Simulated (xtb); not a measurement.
xtb input:

```bash
xtb mol.xyz --gfn 2 --sp --chrg 1 --uhf 0
```
mol.xyz:
```
4

S      0.10491123    -0.00079548     0.04460729
H     -0.32425306     0.99411402    -0.77358955
H     -0.34497428    -0.99733403    -0.76036906
H     -1.00935239     0.01594770     0.82024201
```

Predict the final energy.

-4.27335 Eh (GFN2-xTB).
